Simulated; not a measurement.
Predict the output of the script below (unnamed code's Python interface).

`run_conformers.py`:
```python
# -*- coding: utf-8 -*-
"""Conformer energies of C6H8."""

import dft as az
from rdkit import Chem
from rdkit.Chem import AllChem

rd = Chem.AddHs(Chem.MolFromSmiles("C=CC1C=C1C"))
ids = list(AllChem.EmbedMultipleConfs(rd, numConfs=20, randomSeed=85, pruneRmsThresh=0.4))
field = [energy for _, energy in AllChem.MMFFOptimizeMoleculeConfs(rd)]
distinct = {round(e, 2): i for i, e in zip(ids, field)}
chosen = sorted(distinct.items())[:3]
found = []
for force_field, index in chosen:
    geometry = az.Crystal.molecule()
    for atom, xyz in zip(rd.GetAtoms(), rd.GetConformer(index).GetPositions()):
        geometry = geometry.atom(atom.GetSymbol(), xyz.round(5).tolist())
    job = geometry.calculation()
    job = job.basis(gaussian="def2-SVP")
    job = job.functional("hf")
    found.append(job.run(threads=1).report["free_energy_ev"])
print("conformer   MMFF (kcal/mol)   this level (eV)")
for (force_field, index), e in zip(chosen, found):
    print(f"{index:9d} {force_field - chosen[0][0]:17.2f} {(e - min(found)):17.3f}")
```

```console
$ python run_conformers.py
conformer   MMFF (kcal/mol)   this level (eV)
        4              0.00             0.000
        2              0.04             0.027
```

The conformers keep their force-field geometries. Run time: 3 s on 1 thread of Arm Neoverse V1, on a shared host, peak memory 0.33 GiB.
